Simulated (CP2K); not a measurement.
# GFN2-xTB run of C3H2N2 (malononitrile)

Aim: the vertical electron affinity of C3H2N2 (malononitrile) at GFN2-xTB, from 2 runs. 

The calculation is run with CP2K 2026.2.

3 further runs of the same task are left out: 2 that didn't finish, 1 set aside as unsound or not needed.

### Step 1. The molecule

The species is C3H2N2 (7 atoms), meant as a singlet with charge 0. As SMILES, `N#CCC#N`. The coordinates come from a GFN2-xTB relaxation.

Bond lengths: N1–C2 1.141 Å, C2–C3 1.447 Å, C3–C4 1.447 Å, C4–N5 1.141 Å, C3–H6 1.096 Å, C3–H7 1.096 Å. Angles: N1–C2–C3 179.6°, C2–C3–C4 110.0°, C3–C4–N5 179.8°, C2–C3–H6 109.3°, C2–C3–H7 109.4°, C4–C3–H6 109.3°, C4–C3–H7 109.4°, H6–C3–H7 109.4°.

### Step 2. Energy and forces at GFN2-xTB

mol.inp reads:

```
&global
  project_name mol
  run_type ENERGY_FORCE
  print_level MEDIUM
&end global

&force_eval
  method QS
  &dft
    &qs
      method XTB
      eps_default 1.0E-10
      &xtb
        gfn_type TBLITE
        &tblite
          method GFN2
        &end tblite
        check_atomic_charges F
      &end xtb
    &end qs
    &poisson
      periodic NONE
      poisson_solver ANALYTIC
    &end poisson
    &scf
      scf_guess ATOMIC
      eps_scf 1.0E-07
      max_scf 150
      added_mos 2
      &diagonalization
        algorithm STANDARD
      &end diagonalization
      &mixing
        method DIRECT_P_MIXING
        alpha 0.4
      &end mixing
    &end scf
    &print
      &moments
        periodic F
        reference COM
        max_moment 1
      &end moments
      &mo ON
        energies T
        occupation_numbers T
        ndigits 6
        &each
          qs_scf 0
        &end each
        add_last NUMERIC
      &end mo
      &hirshfeld OFF
      &end hirshfeld
    &end print
  &end dft
  &subsys
    &cell
      abc 12.4 13 13
      periodic NONE
    &end cell
    &coord
      SCALED T
      N    0.45104073   0.38303308   0.57096115
      C    0.46400363   0.46923462   0.56009654
      C    0.48077944   0.57861923   0.54696269
      C    0.54583589   0.59742692   0.45645346
      N    0.59735524   0.61203154   0.38521962
      H    0.52221411   0.60932538   0.61478038
      H    0.40264476   0.61696692   0.53821808
    &end coord
  &end subsys
  &print
    &forces ON
    &end forces
  &end print
&end force_eval
```

On the command line:

```sh
OMP_NUM_THREADS=1 cp2k.psmp mol.inp > mol.out
```

What it wrote:

```text
CP2K| version string:                                       CP2K version 2026.2
[...]
 GLOBAL| Method name                                                        CP2K
[...]
 GLOBAL| Run type                                                   ENERGY_FORCE
[...]
                             - Atoms:                                          7
[...]
                             - Spherical basis functions:                     22
[...]
 Number of electrons:                                                         24
[...]
  *** SCF run converged in    15 steps ***
[...]
  Fermi energy:                                                -0.28183136588044
[...]
 TB_DIPOLE| Moment [Debye]         -0.93499501       1.83014116       1.55507422
 TB_DIPOLE| Derivative [a.u.]       0.00000000       0.00000000       0.00000000
[...]
 ENERGY| Total FORCE_EVAL ( QS ) energy [hartree]            -13.194715536623827
 FORCES| Atomic forces [hartree/bohr]
 FORCES|   Atom     x               y               z               |f|
 FORCES|      1 -1.00867146E-04  2.54847811E-04 -2.01211912E-04   3.40011502E-04
 FORCES|      2  1.57498323E-04 -3.08602821E-04  3.41207092E-04   4.86275336E-04
 FORCES|      3 -4.46701882E-05  1.80540842E-04 -1.36428986E-04   2.30658383E-04
 FORCES|      4  3.90093207E-04 -1.74001140E-04 -2.30699016E-04   4.85459724E-04
 FORCES|      5 -3.35011237E-04  7.43758124E-05  2.94757559E-04   4.52378501E-04
 FORCES|      6 -2.59857256E-05 -8.19723471E-06 -5.80820544E-05   6.41558854E-05
 FORCES|      7 -4.10572337E-05 -1.89632692E-05 -9.54268200E-06   4.62208265E-05
 FORCES| Sum     1.90955108E-17 -3.03596937E-16 -2.51433260E-17
 FORCES| Total atomic force                                       3.05234214E-16
[...]
```

Wall time 0.44 s (1 thread of Arm Neoverse N1, shared host); peak memory 0.14 GiB.

### Step 3. The doublet anion

Edit mol.inp of step 2 so:

```diff
@@ -1,3 +1,3 @@
 &global
-  project_name mol
+  project mol
   run_type ENERGY_FORCE
@@ -7,4 +7,7 @@
 &force_eval
-  method QS
+  method QUICKSTEP
   &dft
+    charge -1
+    multiplicity 2
+    lsd T
     &qs
@@ -24,2 +27,3 @@
     &end poisson
+    ! self-consistent field
     &scf
@@ -36,3 +40,8 @@
       &end mixing
+      &smear ON
+        method FERMI_DIRAC
+        electronic_temperature [K] 300
+      &end smear
     &end scf
+    ! extra output
     &print
```

On the command line:

```sh
OMP_NUM_THREADS=1 cp2k.psmp mol.inp > mol.out
```

What it wrote:

```text
CP2K| version string:                                       CP2K version 2026.2
[...]
 GLOBAL| Method name                                                        CP2K
[...]
 GLOBAL| Run type                                                   ENERGY_FORCE
[...]
                             - Atoms:                                          7
[...]
                             - Spherical basis functions:                     22
[...]
 Number of electrons:                                                         13
[...]
  *** SCF run converged in    18 steps ***
[...]
  Fermi energy:                                                 0.02443532744946
[...]
 TB_DIPOLE| Moment [Debye]         -0.82645581       1.61703306       1.37156330
 TB_DIPOLE| Derivative [a.u.]       0.00000000       0.00000000       0.00000000
[...]
 ENERGY| Total FORCE_EVAL ( QS ) energy [hartree]            -13.309643832797116
 FORCES| Atomic forces [hartree/bohr]
 FORCES|   Atom     x               y               z               |f|
 FORCES|      1 -1.16488290E-02 -1.20945499E-01  6.56014576E-03   1.21682145E-01
 FORCES|      2  1.07826089E-02  1.17275252E-01 -5.32567601E-03   1.17890255E-01
 FORCES|      3  3.58178768E-03 -7.42879893E-03 -5.96345529E-03   1.01773796E-02
 FORCES|      4 -6.58272445E-02 -8.56447603E-03  9.68846034E-02   1.17444467E-01
 FORCES|      5  6.82221112E-02  1.00978889E-02 -9.99944356E-02   1.21470618E-01
 FORCES|      6  2.95911053E-03  4.28818488E-03  7.44200973E-03   9.08451284E-03
 FORCES|      7 -8.06954467E-03  5.27744807E-03  3.96808038E-04   9.65020549E-03
 FORCES| Sum    -1.02348685E-16  3.72965547E-17  5.53485209E-17
 FORCES| Total atomic force                                       1.22187336E-16
[...]
```

It took 0.48 s on 1 thread of Arm Neoverse N1, shared host; peak memory 0.14 GiB.

### Step 4. Summary of results

Level: GFN2-xTB.

| quantity | value |
| --- | --- |
| singlet C3H2N2: total energy | -13.19472 Eh |
| singlet C3H2N2: dipole moment (from atomic charges alone) | 2.58 D |
| singlet C3H2N2: HOMO energy | -12.24 eV |
| singlet C3H2N2: LUMO energy | -6.77 eV |
| singlet C3H2N2: HOMO–LUMO gap | 5.46 eV |
| singlet C3H2N2: largest force on an atom | 0.025 eV/Å |
| doublet anion: total energy | -13.30964 Eh |
| doublet anion: HOMO energy (highest over α and β) | 0.53 eV |
| doublet anion: LUMO energy (lowest over α and β) | 0.81 eV |
| doublet anion: largest force on an atom | 6.257 eV/Å |
| vertical electron affinity (to the doublet anion) | 3.127 eV |

In words: A minimal valence basis can't be trusted even for the sign of an electron affinity. No empirical shift is applied, and without it xTB methods put this difference several eV too high. The dipole (singlet C3H2N2) comes from point charges on the atoms alone, without atomic dipoles, so it is partial. The HOMO (doublet anion) lies at positive energy, 0.53 eV: the electron is unbound at this level or held by a compact basis; values depend on the basis.
